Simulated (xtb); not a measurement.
xtb input:

```bash
xtb mol.xyz --gfn 1 --sp --chrg 1 --uhf 0
```
mol.xyz:
```
4

C     -0.00765201     0.00466428    -0.11016720
O      0.06716463    -0.04072056     1.10546523
O      0.01590056    -0.01200809    -1.23171942
H     -0.61860949     0.39384354     1.67103665
```

Task: Which total energy does the run end on?

Result: -11.48029 Eh (GFN1-xTB).
